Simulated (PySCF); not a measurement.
**C3H7F: calculation and literature**

Cartesian coordinates in Å; atom numbers follow the order of the lines, from 1:
```xyz
11

C    -1.231    0.002    0.440
C    -0.015   -0.532   -0.305
C     1.164    0.422   -0.175
F     2.255   -0.069   -0.854
H    -1.010    0.120    1.498
H    -2.066   -0.685    0.338
H    -1.529    0.969    0.043
H     0.274   -1.506    0.094
H    -0.248   -0.660   -1.364
H     1.472    0.541    0.869
H     0.939    1.401   -0.610
```

Computational details: shielding tensors at PBE0/pcSseg-1 (GIAO), GFN2-xTB structure, in PySCF (no solvent model, equivalent nuclei averaged, one conformer, non-relativistic).

Reference values: measured (G. Saielli, R. Bini, A. Bagno, Computational 19F NMR. 2. Organic compounds, RSC Adv. 2014, ESI (exp. from Berger-Braun-Kalinowski 1994 and Everett 1995)).
```csv
atoms,quantity,reference,computed,"computed, scaled"
F4,δ $^{19}$F vs CFCl3,-218.6,-241.6,-211.7
```

Reference values: measured (solution, not stated per compound (mostly CDCl3 or CCl4); Pretsch, Buehlmann, Badertscher, Structure Determination of Organic Compounds, 4th ed. (2009)).
```
   atoms    quantity  reference  computed  computed, scaled
      C3  δ $^{13}$C       85.2      88.9              84.4
      C2  δ $^{13}$C       23.6      28.1              25.2
      C1  δ $^{13}$C        9.2       9.6               7.2
 H10/H11   δ $^{1}$H       4.30      4.63              4.45
   H8/H9   δ $^{1}$H       1.68      1.84              1.82
H5/H6/H7   δ $^{1}$H       0.97      0.86              0.90
```

Computed shifts are σ(ref) − σ with the named reference compound (TMS for H and C) calculated as an isolated molecule at the same level. The measured values may be among those fitted. Scaled to experiment by linear calibration (H and C: mostly CDCl3 data, vs TMS): $^{13}$C (scatter 2.1 ppm rms, 2.3 ppm with the 13 outliers that the fit left out); $^{1}$H (scatter 0.17 ppm rms, 0.18 ppm with the 4 outliers that the fit left out); $^{19}$F (scatter 6.0 ppm rms, 7.0 ppm with the 5 outliers that the fit left out vs CFCl3, solution or neat liquid, with a term for F on sp3 carbon). Occasional misses reach two or three times the rms, and more in compound classes unlike the fitted ones.

**Question.** How far are the unscaled $^{13}$C shifts from the references?

**Answer.** Mean signed difference +2.87 ppm, mean absolute 2.87 ppm over 3 comparisons; the largest is +4.5 ppm at C2 (sp3 CH2).

**Question.** How far are the unscaled $^{1}$H shifts from the references?

**Answer.** Mean signed difference +0.13 ppm, mean absolute 0.20 ppm over 3 comparisons; the largest is +0.33 ppm at H10/H11 (hydrogen on an sp3 CH2 bonded to F).

7 of the 8 published NMR values on file for this molecule are compared.

Timing: the PBE0/pcSseg-1 NMR shielding run behind this (11 atoms in its input) took 5.9 s (wall time) on one thread (processor not recorded).
